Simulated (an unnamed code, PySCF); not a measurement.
Molecule: cyclopenta-1,4-dien-1-ylsilane, C₅H₈Si, net charge 0, singlet state. SMILES: [SiH3]C1=CCC=C1
Structure (B3LYP-D3(BJ)/def2-TZVP (unnamed code) minimum search):
```xyz
14

Si     2.1044    -0.0116    -0.0455
C      0.2472     0.0059     0.0008
C     -0.5171     0.8509     0.7271
C     -1.9707     0.5573     0.5039
C     -1.9372    -0.5877    -0.4633
C     -0.6599    -0.8920    -0.7418
H      2.6316    -1.3240     0.4034
H      2.6006     0.2193    -1.4247
H      2.6247     1.0526     0.8441
H     -0.1595     1.6331     1.3814
H     -2.4825     0.2967     1.4383
H     -2.5052     1.4260     0.1005
H     -2.8177    -1.0726    -0.8576
H     -0.3270    -1.6753    -1.4087
```
Unstable Hartree-Fock reference: [SiH3]C1=CCC=C1.

Quantity: enthalpy of formation at 298 K (from the atomisation energy, B3LYP-D3(BJ)/def2-TZVP harmonic zero-point and thermal terms from PySCF, and the atoms' enthalpies of formation in the G2/97 table, which holds older values for B and Si; no spin-orbit terms, and no core term in the frozen-core levels), in kcal/mol. Correlated levels leave the core frozen unless marked. UHF or UKS for open shells. Spin-orbit coupling is left out. Non-relativistic. The coupled-cluster limit lacks core correlation, which all-electron functionals hold. Basis-set limits of correlation are two-point, X^-3; Hartree-Fock from the larger set.

```
level                       program  enthalpy of formation at 298 K (kcal/mol)
-------------------  --------------  -----------------------------------------
PBE/def2-TZVPD              unnamed                                       15.7
r2SCAN/def2-TZVPD           unnamed                                       37.6
HSE06-D4/def2-TZVPD  unnamed + dftd4                                       26.1
HSE06/def2-TZVPD            unnamed                                       32.5
```

Task: What does CCSD(T)/CBS(cc-pV(T+d)Z,cc-pV(Q+d)Z) (unnamed code) give?

Result: 41.9 kcal/mol, so HSE06/def2-TZVPD differs from it by -9.4 kcal/mol.
